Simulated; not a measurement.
Saddle point of CH6N2O2, closed shell (CH₃NO₂ ([NH][C]([OH])[OH]) + NH₃ → CH₃NO₂ ([NH2][C]([O])[OH]) + NH₃; bonds formed: H1–N7, N5–H6; bonds broken: H1–O2, H6–N7), PBE0-D4/def2-TZVP structure:

```
11
angstrom
H -1.0212 0.1386 0.6236
O -0.3087 1.2299 0.1544
C 0.6900 0.7138 -0.4445
O 1.5616 1.5843 -1.0052
N 0.9152 -0.5623 -0.5463
H -0.3134 -1.2290 0.2279
N -1.2283 -0.9830 0.7831
H 1.2115 2.4627 -0.8153
H 1.7615 -0.7602 -1.0607
H -1.1985 -1.2771 1.7502
H -2.0696 -1.3179 0.3329
```

Energies are electronic, without zero-point energy. Barriers and step energies count from the start structure reached by relaxing down the imaginary mode; all methods use the PBE0-D4 structures, on which another method's saddle can fall below an end. Basis: def2-TZVPP, with def2-QZVPP for the basis limit; cores frozen in the correlated methods. B3LYP uses VWN-RPA correlation. Extrapolation: Hartree–Fock as exp(−7.88 √X), correlation as X^−2.97.

```tsv
method	barrier (kcal/mol)	step energy (kcal/mol)
SPW92	-0.44	-11.17
PBE-D4	4.03	-13.60
BLYP-D4	5.85	-14.37
r2SCAN-D4	5.07	-14.18
B97M-V	8.99	-15.10
PBE0-D4	6.02	-14.27
B3LYP-D4	7.27	-14.87
r2SCAN0-D4	?	-14.59
BHLYP-D4	9.70	-15.76
CAM-B3LYP-D4	7.41	-14.91
wB97X-V	?	-15.08
wB97M-V	8.59	-14.53
B2PLYP	7.80	-15.07
PBE-QIDH	7.19	-14.70
RPA on PBE	?	-13.61
HF	15.72	-18.56
MP2	7.37	-14.37
CCSD	10.37	-14.58
CCSD(T)	9.00	-13.89
```

Problem. Fill in the withheld barriers. (Judge from chemistry; the value comes from the calculation.)

Solution. Computed: RPA on PBE 9.26; wB97X-V 8.03; r2SCAN0-D4 6.64 kcal/mol. Each is the energy of the saddle less that of the start structure, by the same method.

For comparison, the barrier by CCSD(T) at an estimated basis limit (MP2 extrapolated from triple and quadruple zeta, plus CCSD(T) − MP2 in triple zeta) is 8.68 kcal/mol.

No T1 diagnostic of these runs exceeds 0.014.

Labels in which every atom is bracketed show which atoms are joined, not bond orders.

For scale, one of the runs: CCSD(T)/def2-TZVPP, 239 basis functions, launched by `dft run in.yaml --threads 4 --pin off --events-out ev --progress --plain --max-ram 9574MiB`. The run took 3.2 min on 4 CPU threads of an Arm Neoverse V1 (shared host), with 5 GiB of host memory at its peak.
